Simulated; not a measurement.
A first try at a search for lower mean-field states of Cl₂, using the program's Python interface.

Contents of `cl2.xyz`:
```text
2

Cl    0.85985   -0.28631    0.44086
Cl   -0.85985    0.28631   -0.44086
```

The script, `cl2_states.py`:
```python
'''Does a wider search find a lower mean-field state of Cl2?'''

import logging
import sys

import dft as az
import numpy as np

logging.basicConfig(stream=sys.stdout, format='%(name)s: %(message)s')
logger = logging.getLogger('run')
logger.setLevel(logging.INFO)

molecule = az.Crystal.molecule_from_extxyz('cl2.xyz')
symbols = [site.symbol for site in molecule.cartesian_sites]

start = np.array([site.position_ang for site in molecule.cartesian_sites])
for factor in [1.0, 1.25, 1.6]:
    xyz = (start - start.mean(axis=0)) * factor
    scaled = az.Crystal.molecule()
    for symbol, place in zip(symbols, xyz):
        scaled = scaled.atom(symbol, place.tolist())
    model = scaled.calculation()
    model = model.basis(gaussian='cc-pVDZ')
    model = model.functional('hf')
    model = model.stress()
    model = model.spin('collinear')
    for search in ('off', 'standard'):
        try:
            r = model.scf(lower_state_search=search).run(threads=1, pin='off').report
        except az.DftError as error:
            logger.info(f'x{factor} search {search}: {type(error).__name__}')
            continue
        state = r['mean_field']['state']
        logger.info(f'all distances x{factor}, search {search:8s} E = {r["free_energy_ev"]:.5f} eV  <S^2> = {abs(state["spin_squared"]):.3f}  other states met: {len(r["mean_field"]["others"])}')
```

Output of `python cl2_states.py`:
```text
run: x1.0 search off: RefusalError
run: x1.0 search standard: RefusalError
run: x1.25 search off: RefusalError
run: x1.25 search standard: RefusalError
run: x1.6 search off: RefusalError
run: x1.6 search standard: RefusalError
```

Why does it end like this?

The fault: a molecule has no stress. Mended:

```diff
--- before
+++ after
@@ -24,3 +24,2 @@
     model = model.functional('hf')
-    model = model.stress()
     model = model.spin('collinear')
```

After the fix:

`python cl2_states.py` gives:
```text
run: all distances x1.0, search off      E = -25006.20127 eV  <S^2> = 0.000  other states met: 0
run: all distances x1.0, search standard E = -25006.20127 eV  <S^2> = 0.000  other states met: 0
run: all distances x1.25, search off      E = -25004.74480 eV  <S^2> = 0.000  other states met: 0
run: all distances x1.25, search standard E = -25005.64021 eV  <S^2> = 0.731  other states met: 6
run: all distances x1.6, search off      E = -25002.31015 eV  <S^2> = 0.000  other states met: 0
run: all distances x1.6, search standard E = -25005.67119 eV  <S^2> = 0.997  other states met: 6
```

Notes:
- Total energies depend on the basis set; only differences at equal settings carry meaning.
- The count of other states can hold repeated and symmetry-equivalent ends of the search; scaling all distances is a test, and for more than two atoms no physical path.
- The expectation value of S² is noticeably off S(S+1) in at least one run, so that state is spin-contaminated.
- It ran for 3.4 s on 1 thread of Arm Neoverse V1 (shared host), peak memory 0.14 GiB.
